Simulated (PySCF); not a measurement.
# CISD/STO-3G run of HBS (SMILES B=S)

What is the energy change on altering one bond length of HBS at CISD/STO-3G? 

The results are computed with PySCF 2.14.0.

9 further runs of the same task are left out: 9 set aside as unsound or not needed.

## 1. The structure to begin with

The species is HBS (3 atoms), meant as a singlet with charge 0. SMILES: `B=S`. Geometry: relaxed at GFN2-xTB.

Bond lengths: B1–S2 1.592 Å, B1–H3 1.144 Å. Angles: S2–B1–H3 179.9°.

## 2. The energy at CISD/STO-3G

job.py reads:

```python
# hydrogen boron sulfide
from pyscf import gto, ci

molecule = gto.M(
    atom='''
B     -0.077535    -0.030425     0.269362
S      0.747047     0.276864    -2.607180
H     -0.669530    -0.246439     2.337799
''',
    basis='sto-3g',
    max_memory=1860,
    unit='bohr',
    verbose=3,
)

calc0 = molecule.RHF()
calc0.conv_tol = 1e-10
calc0.kernel()
if not calc0.converged:
    calc0 = calc0.newton().run(calc0.mo_coeff, calc0.mo_occ)

cisd = ci.CISD(calc0, frozen=6)
cisd.kernel()
e_tot = cisd.e_tot
print(f'total energy: {e_tot:.8f} hartree')
```

Command:

```console
$ OMP_NUM_THREADS=1 python job.py
```

Output:

```text
converged SCF energy = -418.121282852971
E(RCISD) = -418.2276956828064  E_corr = -0.1064128298352931
total energy: -418.22769568 hartree
```

Run time: 0.64 s. Hardware: 1 thread of Arm Neoverse V2, shared host; peak memory 0.12 GiB.

## 3. The distorted shape, same level

input.py reads:

```python
from pyscf import gto, ci

mol = gto.Mole()
mol.atom = [
    ('B', (0.115615, 0.041059, -0.404781)),
    ('S', (0.551965, 0.203669, -1.926981)),
    ('H', (-0.354300, -0.130410, 1.237110)),
]
mol.verbose = 3
mol.basis = 'sto-3g'
mol.max_memory = 1860
mol.spin = 0
mol.build()

mf = mol.RHF()
mf.conv_tol = 1e-10
mf.kernel()
if not mf.converged:
    mf = mf.newton().run(mf.mo_coeff, mf.mo_occ)

cisd = ci.CISD(mf, frozen=6)
cisd.kernel()
etot = cisd.e_tot
print('E(%s) = %.9f' % ('CISD', etot))
```

Command:

```console
$ OMP_NUM_THREADS=1 python input.py
```

Output:

```text
converged SCF energy = -418.008289196951
E(RCISD) = -418.1382756459666  E_corr = -0.1299864490156779
E(CISD) = -418.138275646
```

It took 0.64 s on 1 thread of Arm Neoverse V2, shared host; peak memory 0.12 GiB.

## 4. What came out

Level: CISD/STO-3G, 6 core orbitals frozen.

| quantity | value |
| --- | --- |
| first shape: total energy | -418.22770 Eh |
| first shape: dipole moment (Hartree–Fock density) | 0.97 D |
| first shape: HOMO energy (Hartree–Fock orbitals) | -7.96 eV |
| first shape: LUMO energy (Hartree–Fock orbitals) | 7.83 eV |
| first shape: HOMO–LUMO gap (Hartree–Fock orbitals) | 15.78 eV |
| first shape: correlation energy (6 core orbitals frozen) | -106.4 mEh |
| distorted shape: total energy | -418.13828 Eh |
| distorted shape: dipole moment (Hartree–Fock density) | 1.01 D |
| distorted shape: HOMO energy (Hartree–Fock orbitals) | -7.98 eV |
| distorted shape: LUMO energy (Hartree–Fock orbitals) | 7.93 eV |
| distorted shape: HOMO–LUMO gap (Hartree–Fock orbitals) | 15.91 eV |
| distorted shape: correlation energy (6 core orbitals frozen) | -130.0 mEh |
| energy change with the B1–H3 bond stretched from 1.144 to 1.716 Å | 2.433 eV |

**Reading.** With the B1–H3 bond stretched from 1.144 to 1.716 Å the energy rises by 2.43 eV (235 kJ/mol). The first shape isn't relaxed at this level, so the change isn't measured from a minimum. The minimal basis adds a large error of its own.
